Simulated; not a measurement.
Input file for the program: R-CCSD(T)/aug-cc-pVDZ on CH6O (a complex).

Input:
```yaml
crystal:
  periodic: [false, false, false]
  atoms:
    - {symbol: O, position_ang: [-0.11786299, 0.47640882, -0.54995789]}
    - {symbol: H, position_ang: [0.71182321, 0.02537940, -0.36267374]}
    - {symbol: H, position_ang: [-0.44368479, 0.75882887, 0.31090722]}
    - {symbol: C, position_ang: [-0.01156327, -0.11300561, 2.89011550]}
    - {symbol: H, position_ang: [0.99656198, 0.20099050, 2.62119214]}
    - {symbol: H, position_ang: [-0.67512044, 0.75185024, 2.89035600]}
    - {symbol: H, position_ang: [-0.37225496, -0.85410555, 2.17801605]}
    - {symbol: H, position_ang: [0.00284445, -0.54893085, 3.88768074]}
basis:
  gaussian:
    orbitals: aug-cc-pVDZ
magnetization: {spin_polarized: false}
correlation: {method: ccsd_t, electrons: outside_noble_gas}
scf: {lower_state_search: off}
```

The head of its log:

```
WARN dft: RAYON_NUM_THREADS=1 ignored (pool sized by the plan → 1); use --threads N
Functional definition: HF
these checks for a lower state are left out or cut short: stability, starts, cluster_reference, orbital_swaps, neighbouring_geometries, increment
integrals: 0.13 GiB planned
957 factors; integrals over basis functions are off by at most 9.1e-4 eV
mean field: 0.18 GiB planned
mean field evaluation 1: about -3159.8751 eV, gradient 4.0e1 eV
mean field evaluation 2: about -3159.8744 eV, gradient 4.0e1 eV
mean field evaluation 4: about -3163.0342 eV, gradient 2.9e0 eV
mean field evaluation 8: about -3163.0641 eV, gradient 1.3e-4 eV
mean field -3163.06410770 eV, -116.2404619561 hartree, gradient 1.5e-6 eV, S^2 0.000000; 0 other end points of the search recorded, 0 dependent functions left out
2 core orbitals not correlated
reference -3163.06410770 eV, -116.2404619561 hartree; 8, 8 occupied and 90, 90 virtual orbitals, 957 factors
```

Give the final energy of this run.

-116.6710 hartree (reference determinant -116.2405, T1 diagnostic 0.010).
